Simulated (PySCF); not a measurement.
Electrostatic solvation of a mixed set.

Computed with PySCF at CAM-B3LYP/def2-SVPD, non-relativistic, each on one gas-phase PBE0-D3(BJ)/def2-SVP geometry that isn't relaxed in the solvent. The solvent is an IEF-PCM continuum (Bondi radii, 1.10 Å for H, scaled by 1.2). Only the electrostatic response of the medium enters.

Task: Order them by E(solvent) − E(gas) in chloroform (ε = 4.711), most negative first (kcal/mol).
A. `[SiH3:1][S:2][c:3]1[cH:4][n:5][s:6][cH:7]1` with Si1–S2–C3–C4 -90°
B. `N#Cc1ncsn1`
C. `[CH3:1][O:2][c:3]1[cH:4][cH:5][cH:6][cH:7][cH:8]1` with C1–O2–C3–C4 180°

Result: B (-5.8), A (-3.1), C (-2.8).

```tsv
SMILES	charge	ΔE (kcal/mol)	polarisation term (kcal/mol)	HOMO shift (eV)	dipole gas (D)	dipole solvent (D)	atoms	lowest singlet, gas (eV)	lowest singlet, solvent (eV)
N#Cc1ncsn1	0	-5.8	-6.8	+0.18	5.58	6.95	8	5.24	5.33
[SiH3]Sc1cnsc1	0	-3.1	-3.6	+0.06	1.93	2.50	12	5.29	5.35
COc1ccccc1	0	-2.8	-3.2	-0.04	1.30	1.63	16	5.18	5.16
```

The polarisation term is half the interaction of the solute with the induced surface charges. Singlets are vertical TDDFT energies (frozen core, non-equilibrium response), the lowest in each medium.

Time and hardware: 6 timed runs behind this (TDDFT CAM-B3LYP/def2-SVPD; inputs of 8 to 16 atoms) took 19 s to 2 min of wall time each (median 69 s), on one thread of Intel Xeon Platinum 8488C (where recorded). Some hosts were shared with other jobs.
